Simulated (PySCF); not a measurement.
**The potential of point charges around `C#CC[NH3+]`**

Species: `C#CC[NH3+]`, charge +1. Coordinates (GFN2-xTB, Å) and charges (e) from the PBE0/pcSseg-1 density (PySCF):

```csv
atom,x,y,z,Mulliken,IAO,Hirshfeld,ESP-fitted
C1,2.240,0.074,0.187,-0.1806,-0.1154,-0.0186,-0.3154
C2,1.088,-0.251,0.187,+0.0641,-0.0999,-0.0517,-0.0921
C3,-0.307,-0.637,0.184,-0.0500,-0.1699,+0.0492,+0.1926
N4,-1.156,0.512,-0.286,-0.2252,-0.3160,+0.0332,-0.5238
H5,3.257,0.341,0.194,+0.0935,+0.2391,+0.1326,+0.3543
H6,-0.617,-0.920,1.193,+0.2217,+0.2147,+0.1004,+0.1210
H7,-0.456,-1.487,-0.487,+0.2216,+0.2148,+0.1003,+0.1226
H8,-2.153,0.261,-0.296,+0.2805,+0.3418,+0.2217,+0.3713
H9,-0.869,0.791,-1.235,+0.2873,+0.3454,+0.2165,+0.3841
H10,-1.019,1.321,0.336,+0.2872,+0.3454,+0.2164,+0.3854
```

Points outside the species (Å): A (5.7, -3.1, 1.3); B (1.9, 4.1, -6.9); C (2.8, -0.3, -4.7).

Q: Find the potential V = 14.3996 V·Å × Σ q/r of each set of charges at these points.

A: In volts:

```json
{"point": "A", "nearest atom": "H5", "distance (Å)": "4.36", "Mulliken": "+1.867", "IAO": "+1.967", "Hirshfeld": "+1.990", "ESP-fitted": "+1.972"}
{"point": "B", "nearest atom": "H9", "distance (Å)": "7.12", "Mulliken": "+1.709", "IAO": "+1.741", "Hirshfeld": "+1.746", "ESP-fitted": "+1.739"}
{"point": "C", "nearest atom": "C1", "distance (Å)": "4.93", "Mulliken": "+2.350", "IAO": "+2.382", "Hirshfeld": "+2.427", "ESP-fitted": "+2.374"}
```

Q: How far are the other sets from the ESP-fitted one at these points?

A: Root-mean-square difference: IAO 0.005 V, Hirshfeld 0.032 V, Mulliken 0.064 V. The ESP scheme is a least-squares fit of atom-centred charges to the potential on four shells outside the van der Waals surface, with the total charge fixed.

Q: What energy would a point charge of +3 e have at C in the field of the ESP charges, leaving out polarisation?

A: +7.122 eV = +687.2 kJ/mol, a repulsion. The total charge alone, placed at the mean of the coordinates, would give +7.888 eV.

Isolated species at its GFN2-xTB geometry, gas phase.

Time and hardware: the PBE0/pcSseg-1 NMR shielding run behind this (10 atoms in its input) took 16 s of wall time on one thread (processor not recorded).
